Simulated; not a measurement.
Input for the program: U-CCSD(T)/cc-pVDZ on CH3 (SMILES [CH3]), 2S+1 = 2.

Input:
```yaml
crystal:
  periodic: [false, false, false]
  atoms:
    - {symbol: C, position_ang: [-0.00000000, -0.00000000, -0.00000000]}
    - {symbol: H, position_ang: [1.06914183, -0.14558749, -0.00231834]}
    - {symbol: H, position_ang: [-0.66064567, -0.85310733, 0.00453146]}
    - {symbol: H, position_ang: [-0.40849616, 0.99869481, -0.00221313]}
basis:
  gaussian:
    orbitals: cc-pVDZ
magnetization: {spin_polarized: true, initial_magnetization: 1}
correlation: {method: ccsd_t, electrons: outside_noble_gas}
accuracy: high
relax: {f_tol: 0.0005, max_steps: 60}
scf: {omitted_lower_state_checks: [cluster_reference]}
output: {forces: true}
```

Task: What total energy does the run end on?

Result: -39.7163 hartree (reference determinant -39.5634, T1 diagnostic 0.007).

Task: How many basis functions does it have, and what does it roughly cost on one machine?

Result: 29 functions; very roughly 7 core-seconds.
